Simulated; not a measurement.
## A rate constant, worked out

An elementary step of SiNH5, singlet (SiNH₅ ([NH2][SiH3]) → SiH₂ + NH₃ (still joined by a long Si–N bond); Si–N, Si–H broken or loosened, N–H formed or tightened). The start structure is the reactant molecule, and the electronic barrier above it is 3.267 eV by CCSD(T) at an estimated basis limit (MP2 extrapolated from triple and quadruple zeta, plus CCSD(T) − MP2 in triple zeta). Program: an electronic-structure code. Basis: def2-TZVPP and def2-QZVPP. Cores are frozen in the correlated methods. Extrapolation: Hartree–Fock as exp(−7.88 √X), correlation as X^−2.97. Harmonic wavenumbers at PBE0-D4/def2-TZVP, in cm⁻¹:

Start: 173, 389, 625, 701, 852, 916, 924, 978, 984, 1585, 2175, 2227, 2231, 3604, 3696.

Saddle: 1592i, 315, 531, 617, 669, 761, 874, 948, 1178, 1533, 1882, 2122, 2174, 3493, 3645.

Problem. Work out the transition-state-theory rate constant at 900 K from these numbers alone (harmonic vibrations; rotation, path degeneracy and anharmonicity left out), and the Wigner tunnelling factor. Use 1 cm⁻¹ = 1.2398 × 10⁻⁴ eV and k_B = 8.617 × 10⁻⁵ eV/K.

Solution. Zero-point energies, half the sums: start 22060/2 cm⁻¹ = 1.3675 eV; saddle, real modes only, 20742/2 cm⁻¹ = 1.2858 eV.
Barrier with zero-point energy: 3.267 + 1.2858 − 1.3675 = 3.1853 eV.
k_BT = 0.07756 eV, so the barrier is 41.07 k_BT.
Vibrational partition functions from the zero-point level, ln q = −Σ ln(1 − exp(−hν/k_BT)): start 4.507, saddle 3.634.
k = (k_BT/h) exp(ln q‡ − ln q) exp(−E0/k_BT), with log₁₀(k_BT/h in s⁻¹) = 13.27: log₁₀ k = 13.27 + (-0.873 − 41.07)/2.3026 = -4.95, so k ≈ 1 × 10^(-5) s⁻¹.
Wigner factor: 1 + (hν‡/k_BT)²/24 = 1 + (2.55)²/24 = 1.27. A change of 1 kcal/mol (0.043 eV) in the barrier would change k by a factor of 1.7 at this temperature.

The T1 diagnostic stays at or below 0.014. The restricted Hartree–Fock reference is unstable towards an unrestricted one at one or more of these structures.

Losses and insertions of silylenes and their heavier kin drive the gas-phase chemistry of silicon and germanium vapour deposition.

Labels in which every atom is bracketed show which atoms are joined, not bond orders.

For scale, one of the runs: CCSD(T)/def2-TZVPP, 143 basis functions, launched by `dft run in.yaml --threads 2 --pin off --events-out ev --progress --plain --max-ram 4352MiB`. Hardware: 2 CPU threads of an Arm Neoverse V2, shared host. Wall time 6.5 s; peak host memory 0.79 GiB.
